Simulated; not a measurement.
Input file for the program: R-CCSD(T)/aug-cc-pV(D+d)Z on CH5N (SMILES CN) with ghost functions. Files ending in .json are basis or fitting sets from the Basis Set Exchange.

Input:
```yaml
crystal:
  periodic: [false, false, false]
  atoms:
    - {symbol: C, position_ang: [-0.69365066, -0.37464447, 3.63835887]}
    - {symbol: N, position_ang: [0.51199474, 0.37538576, 3.27895179]}
    - {symbol: H, position_ang: [-0.58207541, -1.40836850, 3.30944677]}
    - {symbol: H, position_ang: [-1.54623729, 0.04420692, 3.10323114]}
    - {symbol: H, position_ang: [-0.92499811, -0.37851176, 4.71000424]}
    - {symbol: H, position_ang: [1.33258284, -0.00955231, 3.73093026]}
    - {symbol: H, position_ang: [0.43845127, 1.34411135, 3.56591420]}
basis:
  gaussian:
    orbitals: aug-cc-pV_D+d_Z.json
    ghost_atoms:
      - {symbol: S, position_ang: [0.29857264, 0.13114982, -0.13144644]}
      - {symbol: H, position_ang: [0.51332135, 0.25786417, 1.20852788]}
      - {symbol: H, position_ang: [0.57665370, -1.18196172, -0.12453179]}
magnetization: {spin_polarized: false}
correlation: {method: ccsd_t, electrons: outside_noble_gas}
scf: {lower_state_search: off}
```

Program output:

```
WARN dft: RAYON_NUM_THREADS=2 ignored (pool sized by the plan → 2); use --threads N
Functional definition: HF
these checks for a lower state are left out or cut short: stability, starts, cluster_reference, orbital_swaps, neighbouring_geometries, increment
integrals: 0.32 GiB planned
1238 factors; integrals over basis functions are off by at most 1.6e-3 eV
mean field: 0.31 GiB planned
mean field evaluation 1: about -2588.9658 eV, gradient 3.2e1 eV
mean field evaluation 2: about -2588.9660 eV, gradient 3.2e1 eV
mean field evaluation 4: about -2591.3474 eV, gradient 2.6e0 eV
mean field evaluation 8: about -2591.3716 eV, gradient 1.8e-4 eV
mean field -2591.37156952 eV, -95.2311486851 hartree, gradient 2.3e-6 eV, S^2 0.000000; 0 other end points of the search recorded, 0 dependent functions left out
2 core orbitals not correlated
reference -2591.37156952 eV, -95.2311486851 hartree; 7, 7 occupied and 132, 132 virtual orbitals, 1238 factors
second order -9.34275800 eV of doubles, -0.00000000 eV of singles
coupled cluster: 0.92 GiB planned
cycle   1  -9.85430596 eV  change   -5.1e-1 eV  update   6.0e-2
cycle   2  -10.09931662 eV  change   -2.5e-1 eV  update   1.8e-2
cycle   3  -10.14077444 eV  change   -4.1e-2 eV  update   7.0e-3
cycle   4  -10.14021101 eV  change    5.6e-4 eV  update   1.8e-3
cycle   5  -10.14032814 eV  change   -1.2e-4 eV  update   6.9e-4
cycle   6  -10.14040074 eV  change   -7.3e-5 eV  update   2.4e-4
cycle   7  -10.14032466 eV  change    7.6e-5 eV  update   9.5e-5
cycle   8  -10.14030933 eV  change    1.5e-5 eV  update   3.7e-5
cycle   9  -10.14030910 eV  change    2.3e-7 eV  update   1.5e-5
perturbative correction -0.29262047 eV, -0.0107536040 hartree
Total energy: -2601.80449909 eV, -95.6145517752 hartree
Checks for a lower state left out: stability, starts, cluster_reference, orbital_swaps, neighbouring_geometries, increment
```

The calculation finished and met its thresholds.

Cost: around 17 core-seconds (rough).
